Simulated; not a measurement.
The input, for the program:

```yaml
crystal:
  periodic: [false, false, false]
  atoms:
    - {symbol: C, position_ang: [0.000000, 0.000000, 1.920050]}
    - {symbol: Al, position_ang: [0.000000, 0.000000, 0.000000]}
    - {symbol: C, position_ang: [0.000000, 0.000000, -1.920050]}
basis:
  gaussian: {orbitals: STO-3G}
total_charge: 1
hamiltonian: {pseudopotentials: {relativity: none}}
correlation: {method: sc_nevpt2, electrons: outside_noble_gas, active_space: {window: {electrons: 4, orbitals: 6}, states: [{multiplicity: 1, weights: [1, 0.5, 1]}], root: 1}}
```

```sh
$ dft run in.yaml --threads 1 --pin off --events-out ev --progress --plain --max-ram 2393MiB
```

Task: Roughly how long does this take on 1 thread of AMD EPYC 9R45, shared host, and how much host memory?

Result: 0.3 s wall and 0.21 GiB.

```
318 factors; integrals over basis functions are off by at most 2.6e-8 eV
mean field evaluation 1: about -8518.5136 eV, gradient 1.2e1 eV
mean field evaluation 2: about -8518.5188 eV, gradient 1.2e1 eV
mean field evaluation 4: about -8519.7223 eV, gradient 2.3e0 eV
mean field evaluation 8: about -8519.8175 eV, gradient 1.9e-2 eV
mean field evaluation 16: about -8519.8175 eV, gradient 3.7e-3 eV
mean field evaluation 32: about -8518.3153 eV, gradient 6.2e-1 eV
mean field -8519.81749265 eV, -313.0975179154 hartree, gradient 2.2e-6 eV, S^2 0.000000; 6 other end points of the search recorded, 0 dependent functions left out; unrestricted orbitals would lower it
reference -8519.81749265 eV, -313.0975179154 hartree; 12, 12 occupied and 7, 7 virtual orbitals, 318 factors
state -8524.80595386 eV, -313.2808404835 hartree
state -8524.80595386 eV, -313.2808404835 hartree
state -8524.78458088 eV, -313.2800550407 hartree
state -8524.80595386 eV, -313.2808404835 hartree; corrected -8526.18520969 eV, -313.3315272001 hartree
state -8524.80595386 eV, -313.2808404835 hartree; corrected -8526.18520969 eV, -313.3315272001 hartree
state -8524.78458088 eV, -313.2800550407 hartree; corrected -8526.16506760 eV, -313.3307869922 hartree
an earlier search ended where averaged states of different weights were degenerate, so these states were given the mean of their weights and the orbitals were optimised with it
Total energy: -8526.18520969 eV, -313.3315272001 hartree
```
